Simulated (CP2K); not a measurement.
**C2H2Cl2F2 (SMILES FC(F)C(Cl)Cl): a chain of runs**

Wanted: a series of 8 runs (SVWN5/TZV2P-MOLOPT-PBE-GTH) of C2H2Cl2F2. The setting varied is the cutoff. 

The calculation is run with CP2K 2026.2.

8 further runs of the same task are left out: 8 set aside as unsound or not needed.

### 1 The system as given

C2H2Cl2F2 has 8 atoms, charge 0, and is taken as a singlet. As SMILES, `FC(F)C(Cl)Cl`. The coordinates come from a GFN2-xTB relaxation. This is one conformer, not always the lowest.

Bond lengths: F1–C2 1.347 Å, C2–F3 1.347 Å, C2–C4 1.530 Å, C4–Cl5 1.774 Å, C4–Cl6 1.771 Å, C2–H7 1.100 Å, C4–H8 1.093 Å. Some angles: F1–C2–F3 106.4°, F1–C2–C4 110.0°, F3–C2–C4 110.0°, C2–C4–Cl5 108.9°, C2–C4–Cl6 109.0°, Cl5–C4–Cl6 110.7°, F1–C2–H7 108.8°, F3–C2–H7 108.8°, C4–C2–H7 112.8°, C2–C4–H8 110.7°.

### 2 Energy and gradient at SVWN5/TZV2P-MOLOPT-PBE-GTH (core potential) (run 1)

Contents of mol.inp:

```
&FORCE_EVAL
 METHOD Quickstep
 &DFT
  BASIS_SET_FILE_NAME BASIS_MOLOPT_UZH
  POTENTIAL_FILE_NAME POTENTIAL_UZH
  &QS
   METHOD GPW
   EPS_DEFAULT 1.0E-10
  &END QS
  &MGRID
   CUTOFF 350
   REL_CUTOFF 50
   NGRIDS 4
  &END MGRID
  &POISSON
   PERIODIC NONE
   POISSON_SOLVER MULTIPOLE
  &END POISSON
  &SCF
   SCF_GUESS ATOMIC
   EPS_SCF 1.0E-06
   MAX_SCF 50
   &OT
    MINIMIZER CG
    PRECONDITIONER FULL_SINGLE_INVERSE
   &END OT
   &OUTER_SCF
    EPS_SCF 1.0E-06
    MAX_SCF 8
   &END OUTER_SCF
  &END SCF
  &XC
   &XC_FUNCTIONAL
    &LDA_X
    &END LDA_X
    &LDA_C_VWN
    &END LDA_C_VWN
   &END XC_FUNCTIONAL
  &END XC
  &PRINT
   &MOMENTS
    PERIODIC F
    REFERENCE COM
    MAX_MOMENT 1
   &END MOMENTS
   &MO_CUBES
    NLUMO 5
    NHOMO -1
    WRITE_CUBE F
   &END MO_CUBES
   &HIRSHFELD OFF
   &END HIRSHFELD
  &END PRINT
 &END DFT
 &SUBSYS
  &CELL
   ABC 9.8 9.4 10
   PERIODIC NONE
  &END CELL
  &COORD
   UNIT bohr
   F      0.8119208    -2.1605995     2.4839694
   C      1.2637354    -0.5914087     0.5302760
   F      2.4569841    -1.9775417    -1.2414367
   C     -1.2332731     0.4183098    -0.5228872
   Cl    -0.5818467     2.3868375    -3.1563529
   Cl    -2.8098338     2.1391133     1.8770272
   H      2.5393384     0.9215249     1.1677374
   H     -2.4470442    -1.1362545    -1.1383332
  &END COORD
  &TOPOLOGY
   &CENTER_COORDINATES
   &END CENTER_COORDINATES
  &END TOPOLOGY
  &KIND F
   BASIS_SET TZV2P-MOLOPT-PBE-GTH-q7
   POTENTIAL GTH-PBE-q7
  &END KIND
  &KIND C
   BASIS_SET TZV2P-MOLOPT-PBE-GTH-q4
   POTENTIAL GTH-PBE-q4
  &END KIND
  &KIND Cl
   BASIS_SET TZV2P-MOLOPT-PBE-GTH-q7
   POTENTIAL GTH-PBE-q7
  &END KIND
  &KIND H
   BASIS_SET TZV2P-MOLOPT-PBE-GTH-q1
   POTENTIAL GTH-PBE-q1
  &END KIND
 &END SUBSYS
 &PRINT
  &FORCES ON
  &END FORCES
 &END PRINT
&END FORCE_EVAL

&GLOBAL
 PROJECT mol
 RUN_TYPE ENERGY_FORCE
 PRINT_LEVEL MEDIUM
&END GLOBAL
```

On the command line:

```sh
$ OMP_NUM_THREADS=2 cp2k.psmp -i mol.inp > mol.out 2>&1
```

What it wrote:

```text
CP2K| version string:                                       CP2K version 2026.2
[...]
 GLOBAL| Method name                                                        CP2K
[...]
 GLOBAL| Run type                                                   ENERGY_FORCE
[...]
 DFT| Spin restricted Kohn-Sham (RKS) calculation                            RKS
 DFT| Multiplicity                                                             1
[...]
 DFT| Charge                                                                   0
[...]
 FUNCTIONAL| LDA_X:
[...]
 FUNCTIONAL| LDA_C_VWN:
[...]
 QS| Method:                                                                 GPW
[...]
 QS| Density cutoff [a.u.]:                                                175.0
[...]
 QS| Relative density cutoff [a.u.]:                                        25.0
[...]
                             - Atoms:                                          8
[...]
                             - Spherical basis functions:                    202
[...]
 Number of electrons:                                                         38
[...]
     1 OT CG       0.80E-01    0.7     0.08571238       -87.3997742398 -8.74E+01
[...]
    45 OT CG       0.11E+00    1.0     0.00000068       -90.6379417197 -2.44E-10
  *** SCF run converged in    45 steps ***
[...]
  Overlap energy of the core charge distribution:               0.00000055645286
  Self energy of the core charge distribution:               -225.58595094509894
  Core Hamiltonian energy:                                     60.52648708339007
  Hartree energy:                                              93.28387127626821
  Exchange-correlation energy:                                -18.86234969070786
  Total energy:                                               -90.63794171969565
[...]
                     Mulliken Population Analysis
 #  Atom  Element  Kind  Atomic population                           Net charge
       1     F        1          7.323366                             -0.323366
       2     C        2          3.317436                              0.682564
       3     F        1          7.323195                             -0.323195
       4     C        2          3.626877                              0.373123
       5     Cl       3          7.219977                             -0.219977
       6     Cl       3          7.221107                             -0.221107
       7     H        4          0.991977                              0.008023
       8     H        4          0.976064                              0.023936
 # Total charge                             38.000000                  0.000000
[...]
 HOMO - LUMO gap [eV] :    6.021761
[...]
 ENERGY| Total FORCE_EVAL ( QS ) energy [hartree]            -90.637941719830621
 FORCES| Atomic forces [hartree/bohr]
 FORCES|   Atom     x               y               z               |f|
 FORCES|      1 -1.02363255E-02 -1.10141843E-02  1.47565871E-02   2.10677830E-02
 FORCES|      2 -2.01789165E-03  1.03991167E-02 -4.24650491E-04   1.06015962E-02
 FORCES|      3  6.93579827E-03 -8.97982980E-03 -1.71439895E-02   2.05586725E-02
 FORCES|      4  5.15049730E-03  7.59041044E-03  2.00796655E-03   9.39009493E-03
 FORCES|      5  5.88110906E-04 -2.17954546E-03  3.51008668E-04   2.28462250E-03
 FORCES|      6  4.48200179E-04 -1.86992259E-03  5.12576615E-04   1.99003233E-03
 FORCES|      7  2.28310737E-03  7.54797942E-03  1.39498166E-03   8.00815499E-03
 FORCES|      8 -4.04756091E-03 -5.60109544E-03 -2.05382005E-03   7.20924381E-03
 FORCES| Sum    -8.96064021E-04 -4.10707109E-03 -5.99339454E-04
 FORCES| Total atomic force                                       4.24619493E-03
[...]
```

It took 74 s on 2 threads of Intel Xeon Platinum 8259CL at 2.50GHz (Skylake/Cascade Lake), shared host; peak memory 0.7 GiB.

### 3 The distorted shape: energy and gradient at SVWN5/TZV2P-MOLOPT-PBE-GTH (core potential) (run 2)

Contents of run.inp:

```
&GLOBAL
   PROJECT_NAME run
   RUN_TYPE ENERGY_FORCE
   PRINT_LEVEL MEDIUM
&END

&FORCE_EVAL
   METHOD Quickstep
   &DFT
      BASIS_SET_FILE_NAME BASIS_MOLOPT_UZH
      POTENTIAL_FILE_NAME POTENTIAL_UZH
      CHARGE 0
      MULTIPLICITY 1
      ! Quickstep
      &QS
         METHOD GPW
         EPS_DEFAULT 1.0E-10
      &END
      ! plane-wave cutoff in Ry
      &MGRID
         CUTOFF 350
         REL_CUTOFF 50
         NGRIDS 4
      &END
      ! isolated system
      &POISSON
         PERIODIC NONE
         POISSON_SOLVER MULTIPOLE
      &END
      ! SCF settings
      &SCF
         SCF_GUESS ATOMIC
         EPS_SCF 1.0E-06
         MAX_SCF 50
         &OT ON
            MINIMIZER CG
            PRECONDITIONER FULL_SINGLE_INVERSE
         &END
         &OUTER_SCF
            EPS_SCF 1.0E-06
            MAX_SCF 8
         &END
      &END
      &XC
         &XC_FUNCTIONAL
            &LDA_X
            &END
            &LDA_C_VWN
            &END
         &END
      &END
      &PRINT
         &MOMENTS
            PERIODIC F
            REFERENCE COM
            MAX_MOMENT 1
         &END
         &MO_CUBES
            NLUMO 5
            NHOMO -1
            WRITE_CUBE F
         &END
         &HIRSHFELD OFF
         &END
      &END
   &END
   &SUBSYS
      ! vacuum box
      &CELL
         ABC [angstrom] 10.3 9.7 10
         PERIODIC NONE
      &END
      &COORD
         UNIT bohr
         F      2.0256428    -0.6060975     3.0993908
         C      2.4774574     0.9630933     1.1456975
         F      3.6707061    -0.4230398    -0.6260152
         C     -0.0195511     1.9728117     0.0925342
         Cl     0.6318753     3.9413394    -2.5409314
         Cl    -1.5961118     3.6936152     2.4924486
         H      3.7530603     2.4760269     1.7831588
         H     -2.4470442    -1.1362545    -1.1383332
      &END
      &TOPOLOGY
         &CENTER_COORDINATES
         &END
      &END
      &KIND F
         BASIS_SET TZV2P-MOLOPT-PBE-GTH-q7
         POTENTIAL GTH-PBE-q7
      &END
      &KIND C
         BASIS_SET TZV2P-MOLOPT-PBE-GTH-q4
         POTENTIAL GTH-PBE-q4
      &END
      &KIND Cl
         BASIS_SET TZV2P-MOLOPT-PBE-GTH-q7
         POTENTIAL GTH-PBE-q7
      &END
      &KIND H
         BASIS_SET TZV2P-MOLOPT-PBE-GTH-q1
         POTENTIAL GTH-PBE-q1
      &END
   &END
   ! extra output
   &PRINT
      &FORCES ON
      &END
   &END
&END
```

On the command line:

```sh
$ OMP_NUM_THREADS=2 cp2k.psmp run.inp > run.out
```

What it wrote, cut to the lines that bear on the results:

```text
CP2K| version string:                                       CP2K version 2026.2
[...]
 GLOBAL| Method name                                                        CP2K
[...]
 GLOBAL| Run type                                                   ENERGY_FORCE
[...]
 DFT| Spin restricted Kohn-Sham (RKS) calculation                            RKS
 DFT| Multiplicity                                                             1
[...]
 DFT| Charge                                                                   0
[...]
 FUNCTIONAL| LDA_X:
[...]
 FUNCTIONAL| LDA_C_VWN:
[...]
 QS| Method:                                                                 GPW
[...]
 QS| Density cutoff [a.u.]:                                                175.0
[...]
 QS| Relative density cutoff [a.u.]:                                        25.0
[...]
                             - Atoms:                                          8
[...]
                             - Spherical basis functions:                    202
[...]
 Number of electrons:                                                         38
[...]
     1 OT CG       0.80E-01    0.9     0.08456754       -87.4153065422 -8.74E+01
[...]
    42 OT CG       0.92E-01    1.1     0.00000092       -90.4996477581 -2.50E-10
  *** SCF run converged in    42 steps ***
[...]
  Overlap energy of the core charge distribution:               0.00000026241519
  Self energy of the core charge distribution:               -225.58595094509894
  Core Hamiltonian energy:                                     60.10660828486065
  Hartree energy:                                              93.65142014406595
  Exchange-correlation energy:                                -18.67172550430451
  Total energy:                                               -90.49964775806167
[...]
                     Mulliken Population Analysis
 #  Atom  Element  Kind  Atomic population                           Net charge
       1     F        1          7.309795                             -0.309795
       2     C        2          3.373447                              0.626553
       3     F        1          7.309954                             -0.309954
       4     C        2          3.760176                              0.239824
[...]
 HOMO - LUMO gap [eV] :    2.488242
[...]
 ENERGY| Total FORCE_EVAL ( QS ) energy [hartree]            -90.499647758242588
[...]
```

Wall time 78 s (2 threads of Intel Xeon Platinum 8259CL at 2.50GHz (Skylake/Cascade Lake), shared host); peak memory 0.76 GiB.

Runs 3 to 4 aren't shown in full; the table further down has their settings and results.

[end of part 1 of 2]
